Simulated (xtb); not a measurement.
xtb input (GFN1-xTB):

```bash
xtb mol.xyz --gfn 1 --sp --chrg 0 --uhf 1
```
mol.xyz:
```
4

C      0.24243516    -0.19849135    -1.22253028
C     -0.03825523    -0.01277160     0.02051421
H     -0.23057535    -0.63963619    -2.07626433
O     -0.12431303     0.23840173     1.16104509
```

End of the output:

```
         :::::::::::::::::::::::::::::::::::::::::::::::::::::
         ::                     SUMMARY                     ::
         :::::::::::::::::::::::::::::::::::::::::::::::::::::
         :: total energy              -9.333425819884 Eh    ::
         :: gradient norm              0.024460903556 Eh/a0 ::
         :: HOMO-LUMO gap              5.511773969904 eV    ::
         ::.................................................::
         :: SCC energy                -9.466920812152 Eh    ::
         :: -> electrostatic           0.033197851160 Eh    ::
         :: repulsion energy           0.134112843344 Eh    ::
         :: dispersion energy         -0.000617851075 Eh    ::
         :: halogen bond corr.         0.000000000000 Eh    ::
         :: add. restraining           0.000000000000 Eh    ::
         :: total charge              -0.000000000000 e     ::
         :::::::::::::::::::::::::::::::::::::::::::::::::::::

           -------------------------------------------------
          |                Property Printout                |
           -------------------------------------------------

    * Orbital Energies and Occupations

         #    Occupation            Energy/Eh            Energy/eV
      -------------------------------------------------------------
         1        2.0000           -0.8377947             -22.7976
         2        2.0000           -0.6949003             -18.9092
         3        2.0000           -0.6354604             -17.2918
         4        2.0000           -0.6317297             -17.1902
         5        2.0000           -0.6308692             -17.1668
         6        2.0000           -0.5752232             -15.6526
         7        1.9878           -0.4540897             -12.3564
         8        1.0122           -0.4457367             -12.1291 (HOMO)
         9                         -0.2431827              -6.6173 (LUMO)
        10                         -0.2113821              -5.7520
        11                         -0.1187965              -3.2326
        12                          0.1854689               5.0469
        13                          0.4550843              12.3835
        14                          1.2180870              33.1458
      -------------------------------------------------------------
                  HL-Gap            0.2025540 Eh            5.5118 eV
             Fermi-level           -0.3971864 Eh          -10.8080 eV

  Mulliken/CM5 charges         n(s)   n(p)   n(d)
Note: The following floating-point exceptions are signalling: IEEE_DENORMAL
normal termination of xtb
     1C    -0.14795 -0.19632   1.188  2.960  0.000
     2C     0.43083  0.46796   1.039  2.531  0.000
     3H     0.08750  0.14110   0.913  0.000  0.000
     4O    -0.37038 -0.41274   1.734  4.636  0.000

Wiberg/Mayer (AO) data.
largest (>0.10) Wiberg bond orders for each atom

 ---------------------------------------------------------------------------
     #   Z sym  total        # sym  WBO       # sym  WBO       # sym  WBO
 ---------------------------------------------------------------------------
     1   6 C    3.218 --     2 C    1.936     3 H    0.967     4 O    0.315
     2   6 C    3.841 --     1 C    1.936     4 O    1.893
     3   1 H    0.995 --     1 C    0.967
     4   8 O    2.224 --     2 C    1.893     1 C    0.315
 ---------------------------------------------------------------------------

Topologies differ in total number of bonds
Writing topology from bond orders to xtbtopo.mol

 dipole moment from electron density (au)
     X       Y       Z
  -0.2937  -0.3572  -0.8559  total (Debye):    2.473

           -------------------------------------------------
          | TOTAL ENERGY               -9.333425819884 Eh   |
          | GRADIENT NORM               0.024460903556 Eh/α |
          | HOMO-LUMO GAP               5.511773969904 eV   |
           -------------------------------------------------

------------------------------------------------------------------------
------------------------------------------------------------------------
 total:
 SCF:
```
